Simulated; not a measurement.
Stretching the C1–H2 bond in CH2 (SMILES [CH2]) (multiplicity 3 held, fragments rigid). Energies count from the point at 1.078 Å.
Geometry at that point (charge 0, multiplicity 3):
```xyz
3

C     -0.0004     0.1031     0.0000
H     -0.9952    -0.3128     0.0000
H      0.9974    -0.3058     0.0000
```

U- levels take the lowest unrestricted solution at each point, which mixes spins at long bonds. Active spaces are followed from a long bond inwards. Full CI gives the lowest state of the spin. Levels need not reach the same state.

Cores are frozen in the correlated methods.

The values were computed with an electronic-structure code (Gaussian basis) for Hartree–Fock, density functionals and correlated methods. Each number belongs to the level named beside it.

Energies in kJ/mol.

```json
[
 {"R (Å)": "0.863", "U-HF/cc-pVDZ": "140", "U-MP2/cc-pVDZ": "148", "U-CCSD/cc-pVDZ": "151", "U-CCSD(T)/cc-pVDZ": "152", "FIC-NEVPT4(SD) on CASSCF(4,4)/cc-pVDZ": "152", "FCI/cc-pVDZ": "152"},
 {"R (Å)": "0.970", "U-HF/cc-pVDZ": "28", "U-MP2/cc-pVDZ": "32", "U-CCSD/cc-pVDZ": "34", "U-CCSD(T)/cc-pVDZ": "34", "FIC-NEVPT4(SD) on CASSCF(4,4)/cc-pVDZ": "34", "FCI/cc-pVDZ": "34"},
 {"R (Å)": "1.078", "U-HF/cc-pVDZ": "0", "U-MP2/cc-pVDZ": "0", "U-CCSD/cc-pVDZ": "0", "U-CCSD(T)/cc-pVDZ": "0", "FIC-NEVPT4(SD) on CASSCF(4,4)/cc-pVDZ": "0", "FCI/cc-pVDZ": "0"},
 {"R (Å)": "1.186", "U-HF/cc-pVDZ": "18", "U-MP2/cc-pVDZ": "14", "U-CCSD/cc-pVDZ": "12", "U-CCSD(T)/cc-pVDZ": "12", "FIC-NEVPT4(SD) on CASSCF(4,4)/cc-pVDZ": "12", "FCI/cc-pVDZ": "12"},
 {"R (Å)": "1.294", "U-HF/cc-pVDZ": "60", "U-MP2/cc-pVDZ": "53", "U-CCSD/cc-pVDZ": "49", "U-CCSD(T)/cc-pVDZ": "48", "FIC-NEVPT4(SD) on CASSCF(4,4)/cc-pVDZ": "48", "FCI/cc-pVDZ": "48"},
 {"R (Å)": "1.456", "U-HF/cc-pVDZ": "143", "U-MP2/cc-pVDZ": "133", "U-CCSD/cc-pVDZ": "123", "U-CCSD(T)/cc-pVDZ": "122", "FIC-NEVPT4(SD) on CASSCF(4,4)/cc-pVDZ": "121", "FCI/cc-pVDZ": "121"},
 {"R (Å)": "1.617", "U-HF/cc-pVDZ": "229", "U-MP2/cc-pVDZ": "230", "U-CCSD/cc-pVDZ": "202", "U-CCSD(T)/cc-pVDZ": "199", "FIC-NEVPT4(SD) on CASSCF(4,4)/cc-pVDZ": "198", "FCI/cc-pVDZ": "197"},
 {"R (Å)": "1.887", "U-HF/cc-pVDZ": "348", "U-MP2/cc-pVDZ": "376", "U-CCSD/cc-pVDZ": "316", "U-CCSD(T)/cc-pVDZ": "309", "FIC-NEVPT4(SD) on CASSCF(4,4)/cc-pVDZ": "307", "FCI/cc-pVDZ": "305"},
 {"R (Å)": "2.156", "U-HF/cc-pVDZ": "359", "U-MP2/cc-pVDZ": "431", "U-CCSD/cc-pVDZ": "403", "U-CCSD(T)/cc-pVDZ": "392", "FIC-NEVPT4(SD) on CASSCF(4,4)/cc-pVDZ": "382", "FCI/cc-pVDZ": "378"},
 {"R (Å)": "2.480", "U-HF/cc-pVDZ": "376", "U-MP2/cc-pVDZ": "456", "U-CCSD/cc-pVDZ": "456", "U-CCSD(T)/cc-pVDZ": "451", "FIC-NEVPT4(SD) on CASSCF(4,4)/cc-pVDZ": "428", "FCI/cc-pVDZ": "420"},
 {"R (Å)": "2.911", "U-HF/cc-pVDZ": "382", "U-MP2/cc-pVDZ": "465", "U-CCSD/cc-pVDZ": "475", "U-CCSD(T)/cc-pVDZ": "476", "FIC-NEVPT4(SD) on CASSCF(4,4)/cc-pVDZ": "431", "FCI/cc-pVDZ": "431"},
 {"R (Å)": "3.450", "U-HF/cc-pVDZ": "383", "U-MP2/cc-pVDZ": "468", "U-CCSD/cc-pVDZ": "479", "U-CCSD(T)/cc-pVDZ": "481", "FIC-NEVPT4(SD) on CASSCF(4,4)/cc-pVDZ": "431", "FCI/cc-pVDZ": "431"}
]
```

Doubts at one or more of the structures used: a spin-contaminated determinant (U-HF/cc-pVDZ, U-MP2/cc-pVDZ, U-CCSD/cc-pVDZ, U-CCSD(T)/cc-pVDZ); T1 above 0.05 (U-CCSD/cc-pVDZ, U-CCSD(T)/cc-pVDZ).

The program is a quantum-chemistry and plane-wave code.
